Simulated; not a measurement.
`CC(F)=C(F)F` + `CNN` → `CNNC` + `FC=C(F)F` at 700 K and 1 bar (substitution at a C–C bond).

Program: an electronic-structure code. Geometries: PBE0-D4/def2-TZVP. ΔE: electronic, gas phase. CBS: MP2 limit from def2 TZ/QZ plus the TZ coupled-cluster correction, frozen cores. One conformer a species, not always the lowest.

```json
{"species": "`CC(F)=C(F)F`", "CCSD(T)/CBS energy (Eh)": "-415.28897", "H − E (kJ/mol)": "218.3", "S (J/(mol·K))": "423.9"}
{"species": "`CNN`", "CCSD(T)/CBS energy (Eh)": "-151.01675", "H − E (kJ/mol)": "265.9", "S (J/(mol·K))": "345.0"}
{"species": "`CNNC`", "CCSD(T)/CBS energy (Eh)": "-190.26743", "H − E (kJ/mol)": "355.7", "S (J/(mol·K))": "394.1"}
{"species": "`FC=C(F)F`", "CCSD(T)/CBS energy (Eh)": "-376.01861", "H − E (kJ/mol)": "127.3", "S (J/(mol·K))": "364.2"}
```

H − E and S are ideal-gas, rigid-rotor, harmonic terms from PBE0-D4/def2-TZVP, for one conformer and one mirror image of each species. 1 Eh = 2625.50 kJ/mol, R = 8.31446 J/(mol·K).

Q: By hand: ΔE, ΔH, ΔS and ΔG.

A: ΔE = (-190.26743) + (-376.01861) − (-415.28897) − (-151.01675) = 0.01968 Eh = 51.7 kJ/mol. Δ(H − E) = 355.7 + 127.3 − 218.3 − 265.9 = -1.2, so ΔH = 50.5 kJ/mol. ΔS = 394.1 + 364.2 − 423.9 − 345.0 = -10.6 J/(mol·K). ΔG = 50.5 − 700 × (-10.6)/1000 = 57.9 kJ/mol.

Q: By hand: the equilibrium constant, and the temperature at which ΔG would vanish if ΔH and ΔS stayed fixed.

A: log₁₀ K = −ΔG/(RT ln 10) = -4.3. ΔH and −TΔS have one sign here, so there is no such temperature.

The number of gas molecules stays the same, so ΔS is small and ΔH decides. A doubt of 5 kJ/mol in ΔE shifts log₁₀ K by 0.4 here. Other conformers and mirror images would add mixing entropy, several J/(mol·K) or more a flexible species. These are equilibria of isolated gas molecules and say nothing of rates. Largest T1 diagnostic: 0.013 (customary marks: 0.02 for closed shells, 0.045 for open ones).

ΔS is within the doubt of such terms, so its sign, and with it that verdict, could turn.

Wall-clock times of runs on species here (6 to 12 atoms): PBE0-D4/def2-TZVP relaxation (4 runs), 8 to 18 s each; PBE0-D4/def2-TZVP vibrational analysis (4 runs), 42 s to 1.9 min each. They ran on 2 to 4 threads of Arm Neoverse V1 or Intel Xeon 6975P-C (where recorded). Some hosts were shared with other jobs. The program was a development build.
